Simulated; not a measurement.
Input: A basis named .json is the Basis Set Exchange file of that set.

Input:
```yaml
crystal:
  periodic: [false, false, false]
  atoms:
    - {symbol: Li, position_ang: [-0.00000000, -0.00000000, -1.52942300]}
    - {symbol: F, position_ang: [0.00000000, 0.00000000, 0.50980767]}
basis:
  gaussian:
    orbitals: def2-QZVPPD.json
    fitting: {mean_field: def2-universal-jkfit, correlation: def2-QZVPPD-RIFIT.json}
total_charge: 1
magnetization: {spin_polarized: true, initial_magnetization: 1}
correlation: {method: mp2, electrons: outside_noble_gas}
```

Q: Which total energy does the run end on?

A: -106.88258 Eh (RI-MP2/def2-QZVPPD). The basis has 101 functions.
